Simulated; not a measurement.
# SiH4 (singlet): wave-function methods side by side at distance H1–H2 along a hydrogen transfer = 0.838 Å, 6-31G

An exercise on one series of results from a longer session: the logs are not shown, and one member is left open.

The runs use an electronic-structure code, Gaussian basis; 6-31G, core rule «outside noble gas», up to 5 orbitals frozen.

Plan: UHF; CCSD(T) on RHF; CCSD(T) on UHF; BCCD(T) on RHF; CISD; CCSDT(Q) on RHF; CCSDT(Q) on UHF; CISDTQ; CCSDTQ on RHF; CCSDTQ on UHF; CASSCF and MRCISD+Q, 2 electrons in 2 orbitals; CASSCF and NEVPT2, 2 electrons in 2 orbitals; CASSCF and MRCISD+Q, 8 electrons in 8 orbitals; CASSCF and NEVPT2, 8 electrons in 8 orbitals; Full CI.

14 further runs of the same task are left out: 4 that didn't finish, 10 set aside as unsound or not needed.

## What is computed

The geometry derives from fragments relaxed apart (PBE0/def2-TZVP) and kept rigid, so it is no stationary point. A hydrogen atom is moved between rigid fragments.

5 atoms, charge 0, spin multiplicity 1.

Atoms are counted from 1 here; the program's logs count them from 0.

Bond lengths: H1–H2 0.838 Å, Si3–H4 1.526 Å, Si3–H5 1.526 Å. Angles: H4–Si3–H5 91.2°.

Coordinates:

```xyz
5
charge 0, multiplicity 1
H    -2.7208    0.0549    0.0000
H    -1.8828    0.0549    0.0000
Si    0.1132    0.0549    0.0000
H     0.7253   -0.8194    1.0900
H     0.7253   -0.8194   -1.0900
```

Set-up of the first run:

in.yaml reads:

```yaml
crystal:
  periodic: [false, false, false]
  atoms:
    - {symbol: H, position_ang: [-2.720844, 0.054876, 0.000000]}
    - {symbol: H, position_ang: [-1.882844, 0.054876, 0.000000]}
    - {symbol: Si, position_ang: [0.113156, 0.054876, 0.000000]}
    - {symbol: H, position_ang: [0.725337, -0.819409, 1.090012]}
    - {symbol: H, position_ang: [0.725337, -0.819409, -1.090012]}
basis:
  gaussian: {orbitals: 6-31G}
magnetization: {spin_polarized: true, initial_magnetization: 0}
hamiltonian: {xc: hf}
output: {orbitals: {seedname: orbitals}}
```

The run is started by

```
dft run in.yaml --threads 1 --pin off --events-out ev --progress --plain --max-ram 2393MiB
```

Among the steps run: UHF; CCSD(T) on RHF; CCSD(T) on UHF; BCCD(T) on RHF; CISD; CCSDT(Q) on RHF; CCSDT(Q) on UHF; CISDTQ; CCSDTQ on RHF; CCSDTQ on UHF; CASSCF and MRCISD+Q, 2 electrons in 2 orbitals; CASSCF and NEVPT2, 2 electrons in 2 orbitals; CASSCF and MRCISD+Q, 8 electrons in 8 orbitals; CASSCF and NEVPT2, 8 electrons in 8 orbitals; Full CI.

One of the session's tables, all rows but one given; the rest of the session is left out.

```
          method  from FCI (meV)
             RHF         +2590.0
             UHF         +2530.9
            RMP2          +805.5
            CISD          +166.4
           RCCSD           +36.5
        RCCSD(T)           +11.5
         BCCD(T)           +11.2
          RCCSDT               ?
          CISDTQ            +4.4
       RCCSDT(Q)            +0.7
         RCCSDTQ            +0.1
     CASSCF pair         +2024.2
     NEVPT2 pair          +691.2
  CASSCF valence          +683.3
  NEVPT2 valence          +209.5
  MRCISD valence           +24.7
MRCISD+Q valence           +13.9
             FCI               0
```

**Question.** Estimate the row for RCCSDT.

The run gave: from FCI (meV): +2.4. In the column «from FCI (meV)» it lies between RCCSDT(Q) (+0.7) and CISDTQ (+4.4).

Among the levels timed on like hardware and quicker than the yardstick, those that no quicker one beats, quickest first: RCCSD(T) (0.15 s, +11.5 meV); BCCD(T) (0.3 s, +11.2 meV); RCCSDT(Q) (0.39 s, +0.7 meV); RCCSDTQ (2.2 s, +0.1 meV). Runs this short are mostly start-up, so their order is noise.

Not comparable, so not listed: CCSD(T) on UHF; CCSDT(Q) on UHF; CCSDTQ on UHF; CASSCF and MRCISD+Q, 2 electrons in 2 orbitals (they don't share determinant, frozen orbitals or solution with the rows shown, or repeat one).

Limits of these values: The yardstick is full CI for this spin, exact in this basis with these frozen cores. Of the multireference levels listed MRCISD+Q valence comes nearest in total energy (+13.9 meV), which doesn't show that its space is the better one. Warnings in the runs' records: passed over end.

Cost: 15 timed runs behind this (inputs of 5 atoms) took 0.15 to 14 s of wall time each (median 0.45 s), on one thread of Intel Xeon 6975P-C. For example: BCCD(T)/6-31G, 0.3 s; CCSD(T)/6-31G (2 runs), 0.15 to 0.45 s each; CCSDT(Q)/6-31G (2 runs), 0.39 to 2.6 s each; CCSDTQ/6-31G (2 runs), 2.2 to 14 s each. This isn't a like-for-like benchmark. The hosts were shared, so the times are rough. The program was a development build.
